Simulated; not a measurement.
Input (r2SCAN0/def2-TZVPD):

Input:
```yaml
crystal:
  periodic: [false, false, false]
  atoms:
    - {symbol: C, position_ang: [-0.08701136, -1.63727742, 0.02176407]}
    - {symbol: C, position_ang: [0.65262971, -0.51621581, 0.00122514]}
    - {symbol: C, position_ang: [0.01484235, 0.73074242, -0.00951478]}
    - {symbol: H, position_ang: [-1.18730815, -1.67235484, 0.03133492]}
    - {symbol: H, position_ang: [0.38144000, -2.62489794, 0.03057446]}
    - {symbol: N, position_ang: [-0.38241372, 1.83339395, -0.02039371]}
basis:
  gaussian:
    orbitals: def2-TZVPD
hamiltonian:
  xc: {name: r2SCAN0}
total_charge: -1
output: {forces: true}
```

End of the output:

```
mean field evaluation 2: about -4626.9734 eV, gradient 3.9e1 eV
mean field evaluation 4: about -4630.2543 eV, gradient 3.0e0 eV
mean field evaluation 8: about -4630.2809 eV, gradient 9.9e-2 eV
mean field evaluation 16: about -4630.2870 eV, gradient 7.4e-5 eV
mean field -4630.28704283 eV, -170.1599103028 hartree, gradient 7.4e-5 eV, S^2 0.000000; 0 other end points of the search recorded, 0 dependent functions left out
the calculation of the forces begins
reference -4630.28705360 eV, -170.1599106985 hartree; 14, 14 occupied and 152, 152 virtual orbitals, 803 factors
Total energy: -4630.28705360 eV, -170.1599106985 hartree
Atom 0 at    -0.087011    -1.637277     0.021764 Å, force     0.049794     0.147470    -0.002308 eV/Å
Atom 1 at     0.652630    -0.516216     0.001225 Å, force    -0.180950    -0.128105     0.003146 eV/Å
Atom 2 at     0.014842     0.730742    -0.009515 Å, force    -0.192831     0.454734    -0.004246 eV/Å
Atom 3 at    -1.187308    -1.672355     0.031335 Å, force     0.120264     0.043048    -0.001550 eV/Å
Atom 4 at     0.381440    -2.624898     0.030574 Å, force    -0.028845     0.150530    -0.001696 eV/Å
Atom 5 at    -0.382414     1.833394    -0.020394 Å, force     0.232567    -0.667677     0.006654 eV/Å
Dipole moment:    -0.294054    -0.449700     0.008217 e Å
```
